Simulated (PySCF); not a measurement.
# C₅H₇F: core binding energies at several levels of theory, part 3 of 4

PySCF 2.14.0. Atoms count from 0. The steps go on from the part before.

### 8 Core holes by ΔSCF: SCAN, X2C

Job settings and geometry (Å):

```
{"job": {"kind": "xps", "basis": "pcX-1"}, "charge": 0, "multiplicity": 1}
C      2.404820    -0.131975    -0.298544
C      1.108566    -0.070889    -0.137957
C     -0.195336    -0.008694     0.009192
C     -1.092128    -1.212925    -0.046061
C     -0.863703     1.316719     0.243165
F     -1.625147     1.273434     1.389825
H      3.075983    -0.295246     0.552336
H      2.862338    -0.023066    -1.288230
H     -1.677644    -1.281671     0.883620
H     -1.810830    -1.122361    -0.877882
H     -0.520002    -2.140341    -0.176368
H     -0.121093     2.124419     0.333184
H     -1.543089     1.549705    -0.597763
```

Method: delta-SCF UKS SCAN, pcX-1 on the ionised atom, pcseg-1 elsewhere, spin-free X2C.

Output:

```text
ground state, core basis on atom 0 (C), 129 functions
  cycle   1  E = -294.43104261  |g| = 5.28e-01
  cycle   2  E = -294.38721529  |g| = 7.35e-01
  cycle   3  E = -294.49047019  |g| = 1.11e-01
  cycle   4  E = -294.49273549  |g| = 2.92e-02
  cycle   5  E = -294.49291693  |g| = 7.52e-03
  cycle   6  E = -294.49292281  |g| = 4.78e-03
  cycle   7  E = -294.49293156  |g| = 1.47e-03
  cycle   8  E = -294.49292888  |g| = 3.89e-04
  E(ground) = -294.49905731 Eh
hole in C 1s of atom 0
  cycle   1  E = -283.23851642  |g| = 1.50e+00
  cycle   2  E = -281.87231058  |g| = 2.08e+00
  cycle   3  E = -283.48882356  |g| = 7.76e-01
  cycle   4  E = -283.73021004  |g| = 4.19e-01
  cycle   5  E = -283.80487714  |g| = 1.44e-01
  cycle   6  E = -283.81260067  |g| = 5.60e-02
  cycle   7  E = -283.81397592  |g| = 1.67e-02
  cycle   8  E = -283.81410973  |g| = 6.43e-03
  cycle   9  E = -283.81416348  |g| = 3.48e-03
  cycle  10  E = -283.81419059  |g| = 2.74e-03
  cycle  11  E = -283.81422289  |g| = 1.72e-03
  cycle  12  E = -283.81424069  |g| = 1.14e-03
  cycle  13  E = -283.81424924  |g| = 8.13e-04
  cycle  14  E = -283.81425142  |g| = 3.62e-04
  E(ion) = -283.82026989 Eh   <S^2> = 0.7882   hole on atom = 1.000   binding energy = 290.585 eV
ground state, core basis on atom 1 (C), 129 functions
  cycle   1  E = -294.49191961  |g| = 5.65e-02
  cycle   2  E = -294.48905401  |g| = 1.18e-01
  cycle   3  E = -294.49268423  |g| = 6.85e-03
  cycle   4  E = -294.49269447  |g| = 4.22e-03
  cycle   5  E = -294.49269689  |g| = 1.25e-03
  cycle   6  E = -294.49269749  |g| = 2.98e-04
  E(ground) = -294.49971021 Eh
hole in C 1s of atom 1
  cycle   1  E = -283.22920829  |g| = 1.51e+00
  cycle   2  E = -281.96853164  |g| = 2.12e+00
  cycle   3  E = -283.68745423  |g| = 5.45e-01
  cycle   4  E = -283.77601674  |g| = 3.40e-01
  cycle   5  E = -283.81094870  |g| = 1.38e-01
  cycle   6  E = -283.81916463  |g| = 3.59e-02
  cycle   7  E = -283.81994709  |g| = 1.67e-02
  cycle   8  E = -283.82019844  |g| = 9.94e-03
  cycle   9  E = -283.82044071  |g| = 6.40e-03
  cycle  10  E = -283.82063057  |g| = 3.67e-03
  cycle  11  E = -283.82067234  |g| = 2.23e-03
  cycle  12  E = -283.82068108  |g| = 1.19e-03
  cycle  13  E = -283.82068336  |g| = 4.13e-04
  E(ion) = -283.82689303 Eh   <S^2> = 0.8703   hole on atom = 1.000   binding energy = 290.422 eV
ground state, core basis on atom 2 (C), 129 functions
  cycle   1  E = -294.49326870  |g| = 5.66e-02
  cycle   2  E = -294.49052257  |g| = 1.16e-01
  cycle   3  E = -294.49401863  |g| = 8.06e-03
  cycle   4  E = -294.49403022  |g| = 4.75e-03
  cycle   5  E = -294.49403435  |g| = 2.01e-03
  cycle   6  E = -294.49403588  |g| = 3.70e-04
  E(ground) = -294.50038989 Eh
hole in C 1s of atom 2
  cycle   1  E = -283.22752811  |g| = 1.52e+00
  cycle   2  E = -282.00572381  |g| = 2.12e+00
  cycle   3  E = -283.60961146  |g| = 6.11e-01
  cycle   4  E = -283.71984650  |g| = 3.88e-01
  cycle   5  E = -283.79750580  |g| = 1.33e-01
  cycle   6  E = -283.80491287  |g| = 4.39e-02
  cycle   7  E = -283.80602534  |g| = 1.01e-02
  cycle   8  E = -283.80612244  |g| = 5.96e-03
  cycle   9  E = -283.80618643  |g| = 4.30e-03
  cycle  10  E = -283.80622853  |g| = 3.42e-03
  cycle  11  E = -283.80627129  |g| = 2.45e-03
  cycle  12  E = -283.80631637  |g| = 1.62e-03
  cycle  13  E = -283.80633744  |g| = 8.02e-04
  cycle  14  E = -283.80634009  |g| = 4.86e-04
  E(ion) = -283.81252279 Eh   <S^2> = 0.8048   hole on atom = 1.000   binding energy = 290.832 eV
ground state, core basis on atom 3 (C), 129 functions
  cycle   1  E = -294.49141219  |g| = 4.02e-02
  cycle   2  E = -294.49094387  |g| = 5.75e-02
  cycle   3  E = -294.49172813  |g| = 1.22e-02
  cycle   4  E = -294.49175931  |g| = 5.58e-03
  cycle   5  E = -294.49176763  |g| = 6.58e-04
  cycle   6  E = -294.49176906  |g| = 2.75e-04
  E(ground) = -294.49761649 Eh
hole in C 1s of atom 3
  cycle   1  E = -283.24418693  |g| = 1.50e+00
  cycle   2  E = -282.47415631  |g| = 1.84e+00
  cycle   3  E = -283.66170538  |g| = 5.12e-01
  cycle   4  E = -283.70296439  |g| = 4.19e-01
  cycle   5  E = -283.80133793  |g| = 6.20e-02
  cycle   6  E = -283.80222327  |g| = 4.46e-02
  cycle   7  E = -283.80325378  |g| = 1.25e-02
  cycle   8  E = -283.80333685  |g| = 3.96e-03
  cycle   9  E = -283.80335421  |g| = 2.02e-03
  cycle  10  E = -283.80336125  |g| = 1.71e-03
  cycle  11  E = -283.80336890  |g| = 1.12e-03
  cycle  12  E = -283.80337675  |g| = 8.65e-04
  cycle  13  E = -283.80338295  |g| = 6.51e-04
  cycle  14  E = -283.80338734  |g| = 3.50e-04
  E(ion) = -283.80893689 Eh   <S^2> = 0.7721   hole on atom = 1.000   binding energy = 290.854 eV
ground state, core basis on atom 4 (C), 129 functions
  cycle   1  E = -294.49108419  |g| = 4.44e-02
  cycle   2  E = -294.49070641  |g| = 5.79e-02
  cycle   3  E = -294.49151756  |g| = 6.60e-03
  cycle   4  E = -294.49151867  |g| = 5.50e-03
  cycle   5  E = -294.49152629  |g| = 1.29e-03
  cycle   6  E = -294.49152603  |g| = 3.78e-04
  E(ground) = -294.49680507 Eh
hole in C 1s of atom 4
  cycle   1  E = -283.16885828  |g| = 1.50e+00
  cycle   2  E = -280.11320682  |g| = 2.55e+00
  cycle   3  E = -281.30096885  |g| = 2.22e+00
  cycle   4  E = -283.64482002  |g| = 4.15e-01
  cycle   5  E = -283.69190602  |g| = 2.88e-01
  cycle   6  E = -283.71812448  |g| = 8.24e-02
  cycle   7  E = -283.72100346  |g| = 4.52e-02
  cycle   8  E = -283.72202475  |g| = 1.13e-02
  cycle   9  E = -283.72208473  |g| = 6.91e-03
  cycle  10  E = -283.72211412  |g| = 3.44e-03
  cycle  11  E = -283.72213114  |g| = 1.46e-03
  cycle  12  E = -283.72213932  |g| = 1.06e-03
  cycle  13  E = -283.72214536  |g| = 8.63e-04
  cycle  14  E = -283.72215020  |g| = 6.32e-04
  cycle  15  E = -283.72215413  |g| = 2.82e-04
  E(ion) = -283.72836657 Eh   <S^2> = 0.7773   hole on atom = 1.000   binding energy = 293.024 eV
ground state, core basis on atom 5 (F), 129 functions
  cycle   1  E = -294.48785448  |g| = 4.66e-02
  cycle   2  E = -294.48758773  |g| = 4.75e-02
  cycle   3  E = -294.48810777  |g| = 1.64e-02
  cycle   4  E = -294.48815635  |g| = 9.74e-03
  cycle   5  E = -294.48817932  |g| = 1.33e-03
  cycle   6  E = -294.48818023  |g| = 3.44e-04
  E(ground) = -294.49627238 Eh
hole in F 1s of atom 5
  cycle   1  E = -268.16642955  |g| = 2.57e+00
  cycle   2  E = -267.28440254  |g| = 2.40e+00
  cycle   3  E = -268.53509560  |g| = 9.30e-01
  cycle   4  E = -268.90961172  |g| = 4.85e-01
  cycle   5  E = -269.02085900  |g| = 1.96e-01
  cycle   6  E = -269.04023527  |g| = 6.90e-02
  cycle   7  E = -269.04227386  |g| = 2.57e-02
  cycle   8  E = -269.04262016  |g| = 6.30e-03
  cycle   9  E = -269.04264246  |g| = 1.43e-03
  cycle  10  E = -269.04264386  |g| = 6.60e-04
  cycle  11  E = -269.04264325  |g| = 2.40e-04
  E(ion) = -269.05644658 Eh   <S^2> = 0.7573   hole on atom = 1.000   binding energy = 692.253 eV
```

Wall time 40 s (1 thread of Arm Neoverse V1, shared host); peak memory 0.57 GiB.

Binding energies by hole, beside the orbital energy of the ground state; the difference holds orbital relaxation and, for a density functional, its self-interaction error:

```tsv
hole	stands for	environment	ΔSCF (eV)	−ε (eV)	⟨S²⟩
C1s on C0	C0	terminal carbon of a cumulated C=C=C unit	290.58	273.9	0.788
C1s on C1	C1	central carbon of an allene	290.42 (doubtful)	274.1	0.870
C1s on C2	C2	terminal carbon of a cumulated C=C=C unit	290.83	274.2	0.805
C1s on C3	C3	allylic methyl carbon	290.85	273.7	0.772
C1s on C4	C4	allylic sp3 CH2 bonded to F	293.02	275.7	0.777
F1s on F5	F5	fluorine on an sp3 carbon	692.25	665.7	0.757
```

Doubtful: the ion did not converge, its hole moved, or its ⟨S²⟩ is well above 0.75.

### 9 X-ray photoelectron lines: SCAN, X2C

Same as in step 8 but for these lines:

```diff
@@ -1,2 +1,2 @@
-{"job": {"kind": "xps", "basis": "pcX-1"}, "charge": 0, "multiplicity": 1}
+{"job": {"kind": "xps", "basis": "def2-TZVP"}, "charge": 0, "multiplicity": 1}
 C      2.404820    -0.131975    -0.298544
```

With the program's defaults for keys left out, this is: delta-SCF UKS SCAN, def2-TZVP on the ionised atom, pcseg-1 elsewhere, spin-free X2C.

Output:

```text
ground state, core basis on atom 0 (C), 136 functions
  cycle   1  E = -294.44738349  |g| = 5.34e-01
  cycle   2  E = -294.40105047  |g| = 7.45e-01
  cycle   3  E = -294.50933270  |g| = 1.10e-01
  cycle   4  E = -294.51154026  |g| = 3.05e-02
  cycle   5  E = -294.51172541  |g| = 1.09e-02
  cycle   6  E = -294.51174616  |g| = 6.01e-03
  cycle   7  E = -294.51175546  |g| = 1.16e-03
  cycle   8  E = -294.51175748  |g| = 3.93e-04
  E(ground) = -294.51836098 Eh
hole in C 1s of atom 0
  cycle   1  E = -283.25669008  |g| = 1.47e+00
  cycle   2  E = -281.87618644  |g| = 1.97e+00
  cycle   3  E = -283.45742541  |g| = 8.13e-01
  cycle   4  E = -283.74618542  |g| = 3.92e-01
  cycle   5  E = -283.80849761  |g| = 1.56e-01
  cycle   6  E = -283.81802257  |g| = 5.54e-02
  cycle   7  E = -283.81946326  |g| = 1.72e-02
  cycle   8  E = -283.81960541  |g| = 6.79e-03
  cycle   9  E = -283.81966521  |g| = 3.78e-03
  cycle  10  E = -283.81969288  |g| = 2.78e-03
  cycle  11  E = -283.81972437  |g| = 1.72e-03
  cycle  12  E = -283.81974041  |g| = 1.16e-03
  cycle  13  E = -283.81974803  |g| = 8.55e-04
  cycle  14  E = -283.81975179  |g| = 4.07e-04
  E(ion) = -283.82595296 Eh   <S^2> = 0.7872   hole on atom = 1.000   binding energy = 290.955 eV
ground state, core basis on atom 1 (C), 136 functions
  cycle   1  E = -294.51357482  |g| = 3.19e-02
  cycle   2  E = -294.51274958  |g| = 6.45e-02
  cycle   3  E = -294.51383378  |g| = 6.19e-03
  cycle   4  E = -294.51384353  |g| = 2.53e-03
  cycle   5  E = -294.51384409  |g| = 9.89e-04
  cycle   6  E = -294.51384488  |g| = 2.47e-04
  E(ground) = -294.52161079 Eh
hole in C 1s of atom 1
  cycle   1  E = -283.25025458  |g| = 1.48e+00
  cycle   2  E = -282.02303405  |g| = 1.98e+00
  cycle   3  E = -283.65284859  |g| = 6.10e-01
  cycle   4  E = -283.79278740  |g| = 3.01e-01
  cycle   5  E = -283.81672643  |g| = 1.47e-01
  cycle   6  E = -283.82612272  |g| = 3.96e-02
  cycle   7  E = -283.82712251  |g| = 1.69e-02
  cycle   8  E = -283.82739540  |g| = 1.06e-02
  cycle   9  E = -283.82771632  |g| = 7.74e-03
  cycle  10  E = -283.82791484  |g| = 4.61e-03
  cycle  11  E = -283.82797641  |g| = 2.82e-03
  cycle  12  E = -283.82798672  |g| = 1.36e-03
  cycle  13  E = -283.82798871  |g| = 3.96e-04
  E(ion) = -283.83444907 Eh   <S^2> = 0.8753   hole on atom = 1.000   binding energy = 290.812 eV
ground state, core basis on atom 2 (C), 136 functions
  cycle   1  E = -294.51406024  |g| = 3.26e-02
  cycle   2  E = -294.51321204  |g| = 6.53e-02
  cycle   3  E = -294.51432924  |g| = 5.72e-03
  cycle   4  E = -294.51433649  |g| = 2.13e-03
  cycle   5  E = -294.51433806  |g| = 7.21e-04
  cycle   6  E = -294.51433948  |g| = 5.19e-04
  cycle   7  E = -294.51433779  |g| = 4.26e-05
  E(ground) = -294.52122119 Eh
hole in C 1s of atom 2
  cycle   1  E = -283.24687270  |g| = 1.49e+00
  cycle   2  E = -282.02382108  |g| = 2.01e+00
  cycle   3  E = -283.58014411  |g| = 6.59e-01
  cycle   4  E = -283.73789467  |g| = 3.62e-01
  cycle   5  E = -283.80362546  |g| = 1.37e-01
  cycle   6  E = -283.81157703  |g| = 4.56e-02
  cycle   7  E = -283.81278729  |g| = 1.05e-02
  cycle   8  E = -283.81289533  |g| = 6.20e-03
  cycle   9  E = -283.81296682  |g| = 4.60e-03
  cycle  10  E = -283.81300837  |g| = 3.41e-03
  cycle  11  E = -283.81305010  |g| = 2.39e-03
  cycle  12  E = -283.81308726  |g| = 1.67e-03
  cycle  13  E = -283.81311020  |g| = 9.82e-04
  cycle  14  E = -283.81311544  |g| = 6.05e-04
  cycle  15  E = -283.81311720  |g| = 3.54e-04
  E(ion) = -283.81932034 Eh   <S^2> = 0.8052   hole on atom = 1.000   binding energy = 291.214 eV
ground state, core basis on atom 3 (C), 136 functions
  cycle   1  E = -294.50960837  |g| = 2.13e-02
  cycle   2  E = -294.50947865  |g| = 3.07e-02
  cycle   3  E = -294.50969650  |g| = 6.65e-03
  cycle   4  E = -294.50970477  |g| = 3.48e-03
  cycle   5  E = -294.50970687  |g| = 7.49e-04
  cycle   6  E = -294.50970936  |g| = 1.65e-04
  E(ground) = -294.51600527 Eh
hole in C 1s of atom 3
  cycle   1  E = -283.26116483  |g| = 1.47e+00
  cycle   2  E = -282.51149487  |g| = 1.71e+00
  cycle   3  E = -283.63838030  |g| = 5.53e-01
  cycle   4  E = -283.71371698  |g| = 4.08e-01
  cycle   5  E = -283.80568568  |g| = 6.07e-02
  cycle   6  E = -283.80658321  |g| = 4.40e-02
  cycle   7  E = -283.80757732  |g| = 1.35e-02
  cycle   8  E = -283.80767414  |g| = 3.88e-03
  cycle   9  E = -283.80769103  |g| = 2.08e-03
  cycle  10  E = -283.80769822  |g| = 1.71e-03
  cycle  11  E = -283.80770683  |g| = 1.14e-03
  cycle  12  E = -283.80771330  |g| = 8.67e-04
  cycle  13  E = -283.80771952  |g| = 6.69e-04
  cycle  14  E = -283.80772409  |g| = 3.70e-04
  E(ion) = -283.81333943 Eh   <S^2> = 0.7709   hole on atom = 1.000   binding energy = 291.234 eV
ground state, core basis on atom 4 (C), 136 functions
  cycle   1  E = -294.51417482  |g| = 2.68e-02
  cycle   2  E = -294.51402012  |g| = 3.94e-02
  cycle   3  E = -294.51430728  |g| = 6.79e-03
  cycle   4  E = -294.51431411  |g| = 3.51e-03
  cycle   5  E = -294.51431655  |g| = 9.61e-04
  cycle   6  E = -294.51431755  |g| = 3.63e-04
  E(ground) = -294.51997595 Eh
hole in C 1s of atom 4
  cycle   1  E = -283.19115418  |g| = 1.47e+00
  cycle   2  E = -280.16366637  |g| = 2.41e+00
  cycle   3  E = -280.91889721  |g| = 2.33e+00
  cycle   4  E = -283.62617413  |g| = 4.72e-01
  cycle   5  E = -283.69419242  |g| = 3.19e-01
  cycle   6  E = -283.72670520  |g| = 9.21e-02
  cycle   7  E = -283.73048691  |g| = 5.38e-02
  cycle   8  E = -283.73187247  |g| = 1.53e-02
  cycle   9  E = -283.73198362  |g| = 8.07e-03
  cycle  10  E = -283.73202515  |g| = 3.12e-03
  cycle  11  E = -283.73204017  |g| = 1.54e-03
  cycle  12  E = -283.73204797  |g| = 1.06e-03
  cycle  13  E = -283.73205448  |g| = 8.66e-04
  cycle  14  E = -283.73205879  |g| = 6.44e-04
  cycle  15  E = -283.73206358  |g| = 3.21e-04
  E(ion) = -283.73823720 Eh   <S^2> = 0.7758   hole on atom = 1.000   binding energy = 293.386 eV
ground state, core basis on atom 5 (F), 136 functions
  cycle   1  E = -294.55077034  |g| = 5.88e-02
  cycle   2  E = -294.55009547  |g| = 8.50e-02
  cycle   3  E = -294.55113198  |g| = 1.19e-02
  cycle   4  E = -294.55114752  |g| = 5.02e-03
  cycle   5  E = -294.55115384  |g| = 1.37e-03
  cycle   6  E = -294.55115489  |g| = 1.81e-04
  E(ground) = -294.55864575 Eh
hole in F 1s of atom 5
  cycle   1  E = -268.21484774  |g| = 2.46e+00
  cycle   2  E = -267.34398084  |g| = 2.19e+00
  cycle   3  E = -268.50544467  |g| = 9.93e-01
  cycle   4  E = -268.96736654  |g| = 4.63e-01
  cycle   5  E = -269.05540708  |g| = 2.17e-01
  cycle   6  E = -269.07975168  |g| = 6.92e-02
  cycle   7  E = -269.08170916  |g| = 2.81e-02
  cycle   8  E = -269.08212359  |g| = 6.14e-03
  cycle   9  E = -269.08214483  |g| = 1.54e-03
  cycle  10  E = -269.08214635  |g| = 7.12e-04
  cycle  11  E = -269.08214676  |g| = 2.38e-04
  E(ion) = -269.09576319 Eh   <S^2> = 0.7571   hole on atom = 1.000   binding energy = 692.880 eV
```

Run time: 46 s. Hardware: 1 thread of Arm Neoverse V1, shared host; peak memory 0.57 GiB.

The holes in one table. −ε is the ground-state orbital energy:

```tsv
hole	stands for	environment	ΔSCF (eV)	−ε (eV)	⟨S²⟩
C1s on C0	C0	terminal carbon of a cumulated C=C=C unit	290.96	273.9	0.787
C1s on C1	C1	central carbon of an allene	290.81 (doubtful)	274.1	0.875
C1s on C2	C2	terminal carbon of a cumulated C=C=C unit	291.21	274.2	0.805
C1s on C3	C3	allylic methyl carbon	291.23	273.7	0.771
C1s on C4	C4	allylic sp3 CH2 bonded to F	293.39	275.7	0.776
F1s on F5	F5	fluorine on an sp3 carbon	692.88	666.3	0.757
```

Doubtful: the ion did not converge, its hole moved, or its ⟨S²⟩ is well above 0.75.

(Part 3 of 4 ends here.)
